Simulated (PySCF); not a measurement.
Gas-phase reaction: 6 CH2 ⇌ C2H6 + C4H6 (cyclic)

Method: PySCF energies (xtb for GFN2) plus ideal-gas RRHO corrections (1 bar). 'Table' is the NASA 1993 thermochemical table (part measured, part estimated). † marks an energy on the PBE0/def2-TZVP geometry and frequencies; other levels use their own. MP2 and CCSD(T) freeze the core. Open shells (unrestricted): CH2 (multiplicity 3); the rest are closed-shell singlets. GFN2 has no spin-polarisation term. MP2 isn't extrapolated to the basis-set limit. CCSD(T) isn't extrapolated to the basis-set limit. The table's entry may be an old estimate for CH2, C4H6 (cyclic) (not checked at source).

```tsv
level	ΔH°(298 K), kJ
table	-2259.9
BLYP/def2-TZVP†	-2200.0
CCSD(T)/def2-SVP†	-2166.8
CCSD(T)/def2-TZVPP†	-2207.0
GFN2-xTB	___
HF/def2-TZVP†	___
MP2/def2-SVP†	-2211.9
PBE/def2-TZVP†	___
PBE0/def2-SVP†	-2263.5
PBE0/def2-TZVP	___
```

Task: Complete the blanks.

Result: 
- GFN2-xTB, ΔH°(298 K), kJ: -3201.5
- HF/def2-TZVP†, ΔH°(298 K), kJ: -1425.8
- PBE/def2-TZVP†, ΔH°(298 K), kJ: -2287.9
- PBE0/def2-TZVP, ΔH°(298 K), kJ: -2228.0
